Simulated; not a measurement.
# Bulk modulus of 4H SiC at several levels of theory

No measured value is used here.

| level (code) | value (GPa) | cell (Å³/atom) |
|---|---|---|
| LDA | 230 | 10.14 |
| BLYP | 198 | 10.73 |
| PBE | … | 10.50 |
| PBE-D3(BJ) | … | 10.28 |
| PBEsol-D3(BJ) | 229 | 10.16 |
| r²SCAN | 228 | 10.33 |
| r²SCAN-D4 | 230 | 10.26 |
| r²SCAN+rVV10 | 230 | 10.30 |

What belongs in the gaps?


- PBE, value (GPa): 213
- PBE-D3(BJ), value (GPa): 222

Each level is taken at its own relaxed cell. Cutoffs differ between the levels. The program's density-functional and Hartree–Fock values are scalar-relativistic unless marked +SOC, with PAW data made under PBE.
